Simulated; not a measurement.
AlF, a test of scalar relativity

Program: the Python package of the program (0.2.0).

The cells in order, each with its output:

In [1]:
```python
import warnings

import dft as az
from ase import Atoms
import numpy as np
```

In [2]:
```python
warnings.simplefilter("ignore", az.DeckWarning)
```

In [3]:
```python
atoms = Atoms(["Al", "F"], positions=[
    (0.0, 0.0, 0.0),
    (0.0, 0.0, 1.81),
])
geometry = az.Crystal.molecule_from_ase(atoms)
```

In [4]:
```python
base = geometry.calculation().functional("HF").forces()
# a set contracted for a scalar-relativistic Hamiltonian goes with the relativistic run
sets = {"none": "cc-pVTZ", "scalar": "cc-pVTZ-DK"}
found = {kind: base.basis(gaussian=basis).pseudopotentials(relativity=kind).run().report for kind, basis in sets.items()}
for kind, each in found.items():
    dipole = 4.803205 * np.linalg.norm(each["charge_distribution"]["dipole_moment_e_ang"])
    print(f"{kind:7s} E = {each['free_energy_ev']:.4f} eV  dipole {dipole:.3f} D  largest force component {np.abs(each['forces_ev_ang']).max():.4f} eV/A")
print(f"relativity lowers the total energy by {found['none']['free_energy_ev'] - found['scalar']['free_energy_ev']:.3f} eV")
```
```text
none    E = -9291.6280 eV  dipole 2.252 D  largest force component 2.8427 eV/A
scalar  E = -9305.8249 eV  dipole 2.268 D  largest force component 2.8355 eV/A
relativity lowers the total energy by 14.197 eV
```

The total moves by -14.2 eV, nearly all in the cores, and the dipole from 2.25 to 2.27 D.

Reading the output:
- These settings explore the input space; basis and method may be short of convergence.
- The geometry is a force-field or estimated start, not a minimum of this method. The basis set changes with the Hamiltonian (a set recontracted for scalar relativity), and most of the change in the total lies in the cores.
- The spin state was assumed, and another may lie lower.
- The whole script took 1.1 s on 1 thread of Arm Neoverse V1 (shared host), peak memory 0.17 GiB.
